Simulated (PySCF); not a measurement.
# NH2 (SMILES [NH2]) at 6 levels

Wanted: a comparison of 6 runs (U-wB97X-V/SBKJC, UB2PLYP/SBKJC, USVWN5/SBKJC, UMP2/SBKJC, NEVPT2(3,3)/SBKJC, ROCCSD(T)/SBKJC) of NH2. 

Program for the calculation: PySCF 2.14.0.

## (1) Starting point

NH2 has 3 atoms, charge 0, and is taken as a doublet. SMILES: `[NH2]`. One bond was lengthened or shortened from a relaxed shape.

Bond lengths: N1–H2 1.217 Å, N1–H3 1.014 Å. Angles: H2–N1–H3 110.0°.

## (2) A single-point energy at U-wB97X-V/SBKJC (core potential) (run 1)

Contents of job.py:

```python
from pyscf import gto, dft

mol = gto.M(
    atom=[
    ('N', (0.337505, -0.382739, 0.146769)),
    ('H', (0.155580, 0.820260, 0.174790)),
    ('H', (-0.432435, -0.838569, -0.330891)),
],
    ecp={'N': 'sbkjc'},
    verbose=3,
    max_memory=1860,
    basis='sbkjc',
    spin=1,
)

calc0 = dft.UKS(mol)
calc0.xc = 'wb97x-v'
calc0.grids.level = 5
calc0.nlcgrids.level = 1
calc0.conv_tol = 1e-10
calc0.kernel()
if not calc0.converged:
    calc0 = calc0.newton().run(calc0.mo_coeff, calc0.mo_occ)

e_tot = calc0.e_tot
print('E(%s) = %.9f' % ('WB97X-V', e_tot))
```

Run with:

```
OMP_NUM_THREADS=1 python job.py
```

What it wrote:

```text
WARN: HOMO -0.0227685981274777 >= LUMO -0.0227685981274773

converged SCF energy = -10.9716868379581  <S^2> = 0.75327261  2S+1 = 2.0032699
E(WB97X-V) = -10.971686838
```

It took 5.7 s on 1 thread of Arm Neoverse V2, shared host; peak memory 0.16 GiB.

## (3) The energy at UB2PLYP/SBKJC (core potential) (run 2)

Contents of calc.py:

```python
from pyscf import gto, dft, mp

system = gto.M(
    atom='''
N      0.637792    -0.723272     0.277353
H      0.294004     1.550067     0.330305
H     -0.817184    -1.584666    -0.625293
''',
    max_memory=1860,
    ecp={'N': 'sbkjc'},
    charge=0,
    verbose=3,
    unit='bohr',
    spin=1,
    basis='sbkjc',
)

calc0 = dft.UKS(system)
calc0.xc = '0.53*HF + 0.47*B88, 0.73*LYP'
calc0.conv_tol = 1e-10
calc0.grids.level = 5
calc0.kernel()
if not calc0.converged:
    calc0 = calc0.newton().run(calc0.mo_coeff, calc0.mo_occ)

pt = mp.MP2(calc0).run()
energy = calc0.e_tot + 0.27 * pt.e_corr
print('PT2 part  %.8f' % (0.27 * pt.e_corr))
print(f'total energy: {energy:.8f} hartree')
```

Run with:

```
OMP_NUM_THREADS=1 python calc.py
```

What it wrote:

```text
WARN: HOMO -0.0343122665003929 >= LUMO -0.034312266500393

converged SCF energy = -10.8948484111219  <S^2> = 0.75609126  2S+1 = 2.006082
E(UMP2) = -10.996655076944  E_corr = -0.101806665822052
E(SCS-UMP2) = -11.0007681129643  E_corr = -0.105919701842311
PT2 part  -0.02748780
total energy: -10.92233621 hartree
```

It took 1.6 s on 1 thread of Arm Neoverse V2, shared host; peak memory 0.17 GiB.

Runs 3 to 4 aren't shown in full; the table further down has their settings and results.

## (4) The energy at NEVPT2(3,3)/SBKJC (core potential) (run 5)

Contents of input.xyz:

```xyz
3

N      0.337505    -0.382739     0.146769
H      0.155580     0.820260     0.174790
H     -0.432435    -0.838569    -0.330891
```

Contents of job.py:

```python
import numpy
from pyscf import gto, scf, mp, mcscf, mrpt

mol = gto.M(
    atom='input.xyz',
    spin=1,
    basis='sbkjc',
    ecp={'N': 'sbkjc'},
    verbose=4,
    max_memory=1860,
)

myscf = mol.ROHF()
myscf.conv_tol = 1e-10
myscf.kernel()
if not myscf.converged:
    myscf = myscf.newton().run(myscf.mo_coeff, myscf.mo_occ)

pt = mp.MP2(scf.addons.convert_to_uhf(myscf)).run()
noons, natorbs = mcscf.addons.make_natural_orbitals(pt)
print('natural occupations', numpy.round(noons[:40], 4))
cas = mcscf.CASSCF(myscf, 3, 3)
cas.fix_spin_(ss=0.75)
cas.natorb = True
cas.kernel(natorbs)
e_pt2 = mrpt.NEVPT(cas).kernel()
energy = cas.e_tot + e_pt2
print('Final energy', energy)
```

Run with:

```
OMP_NUM_THREADS=1 python job.py
```

What it wrote:

```text
PySCF version 2.14.0

[INPUT] num. atoms = 3
[INPUT] num. electrons = 7
[INPUT] charge = 0
[INPUT] spin (= nelec alpha-beta = 2S) = 1
[INPUT] symmetry False subgroup None
[INPUT] Mole.unit = angstrom
[INPUT] Symbol           X                Y                Z      unit          X                Y                Z       unit  Magmom
[INPUT]  1 N      0.337505000000  -0.382739000000   0.146769000000 AA    0.637792015671  -0.723271887190   0.277353213576 Bohr   0.0
[INPUT]  2 H      0.155580000000   0.820260000000   0.174790000000 AA    0.294003590460   1.550066750936   0.330305229313 Bohr   0.0
[INPUT]  3 H     -0.432435000000  -0.838569000000  -0.330891000000 AA   -0.817183716676  -1.584665746550  -0.625293367083 Bohr   0.0

nuclear repulsion = 5.0717438594356
number of shells = 8
number of NR pGTOs = 22
number of NR cGTOs = 12
basis = sbkjc
ecp = {'N': 'sbkjc'}

[... 37 lines left out ...]
converged SCF energy = -10.7418781640869
[... 32 lines left out ...]
sorting_mo_energy = False
[... 20 lines left out ...]
1-step CASSCF converged in   3 macro ( 32 JK   8 micro) steps
[... 2 lines left out ...]
Natural orbital (expansion on meta-Lowdin AOs) in CAS space
[... 10 lines left out ...]
CASSCF energy = -10.7711769711692
[... 2 lines left out ...]
******** <class 'pyscf.mrpt.nevpt2.NEVPT'> ********
NEVPT2 (2e+1e, 3o), ncore = 2, nvir = 7
root = 0
Natural occ [1.9514695 1.        0.0485305]
Natural orbital (expansion on meta-Lowdin AOs) in CAS space
               #1        #2        #3
0 N 2s          -0.10823  -0.00000  -0.27853
0 N 3s           0.04098   0.00000  -0.10942
0 N 2px          0.18862   0.46103   0.13152
[... 8 lines of this table left out ...]
2 H 2s           0.01050   0.00000  -0.03283
<CAS-nat-orb|mo-hf>  3      2       -0.72022407
<CAS-nat-orb|mo-hf>  3      3        0.61627134
<CAS-nat-orb|mo-hf>  4      4       -0.99999690
<CAS-nat-orb|mo-hf>  5      5        0.81680411
Sr    (-1)',   E = -0.00407130165068
Si    (+1)',   E = -0.00038800621834
Sijrs (0)  ,   E = -0.02385237496016
Sijr  (+1) ,   E = -0.00168745541800
Srsi  (-1) ,   E = -0.01410576768463
Srs   (-2) ,   E = -0.00260557439025
Sij   (+2) ,   E = -0.00057110923159
Sir   (0)' ,   E = -0.01346373736544
Nevpt2 Energy = -0.060745326919086
Final energy -10.831922298088326
```

It took 0.72 s on 1 thread of Arm Neoverse V2, shared host; peak memory 0.12 GiB.

## (5) The energy at ROCCSD(T)/SBKJC (core potential) (run 6)

Contents of geometry.xyz:

```xyz
3

N      0.337505    -0.382739     0.146769
H      0.155580     0.820260     0.174790
H     -0.432435    -0.838569    -0.330891
```

Contents of input.py:

```python
from pyscf import gto, cc

mol = gto.M(
    atom='geometry.xyz',
    max_memory=1860,
    spin=1,
    ecp={'N': 'sbkjc'},
    verbose=3,
    basis='sbkjc',
)

mf = mol.ROHF()
mf.conv_tol = 1e-10
mf.kernel()
if not mf.converged:
    mf = mf.newton().run(mf.mo_coeff, mf.mo_occ)

mycc = cc.CCSD(mf)
mycc.kernel()
e_t = mycc.ccsd_t()
energy = mycc.e_tot + e_t
print(f'total energy: {energy:.8f} hartree')
```

Run with:

```
OMP_NUM_THREADS=1 python input.py
```

What it wrote:

```text
converged SCF energy = -10.7418781640869

WARN: RCCSD method does not support ROHF method. ROHF object is converted to UHF object and UCCSD method is called.

E(UCCSD) = -10.84294940017589  E_corr = -0.1010712360889965
UCCSD(T) correction = -0.00102734937751842
total energy: -10.84397675 hartree
```

Run time: 0.69 s. Hardware: 1 thread of Arm Neoverse V2, shared host; peak memory 0.12 GiB.

## (6) Overview of the runs

```
run                               level  nlc grid  frozen core orbitals  integration grid  energy (Eh)  dipole moment (D) of the reference  HOMO energy (eV)  LUMO energy (eV)  wall time
  1    U-wB97X-V/SBKJC (core potential)         1                     –                 5   -10.971687                                2.35            -10.39             -0.09      5.7 s
  2      UB2PLYP/SBKJC (core potential)         –                     0                 5   -10.922336                                2.32             -9.30             -0.27      1.6 s
  3       USVWN5/SBKJC (core potential)         –                     –                 5   -10.900374                                2.32             -6.14             -4.57      1.1 s
  4         UMP2/SBKJC (core potential)         –                     0                 –   -10.825638                                2.37            -11.61              3.23     0.62 s
  5  NEVPT2(3,3)/SBKJC (core potential)         –                     0                 –   -10.831922                                2.37                 –                 –     0.72 s
  6    ROCCSD(T)/SBKJC (core potential)         –                     0                 –   -10.843977                                2.37                 –                 –     0.69 s
```

## (7) Results

```
                                   quantity         value
                        run 6: total energy  -10.84398 Eh
run 6: dipole moment (Hartree–Fock density)        2.37 D
                  run 6: correlation energy    -102.1 mEh
                      run 6: (T) correction     -1.03 mEh
   run 6: ⟨S²⟩ of the reference determinant         0.750
                       run 6: T1 diagnostic         0.015
```

What this shows: Among the runs that give it from their own density at one geometry, the dipole moment runs from 2.32 D (USVWN5/SBKJC) to 2.35 D (U-wB97X-V/SBKJC). Totals of different functionals can't be ranked against each other. All runs together took 10 s, the longest 5.7 s.
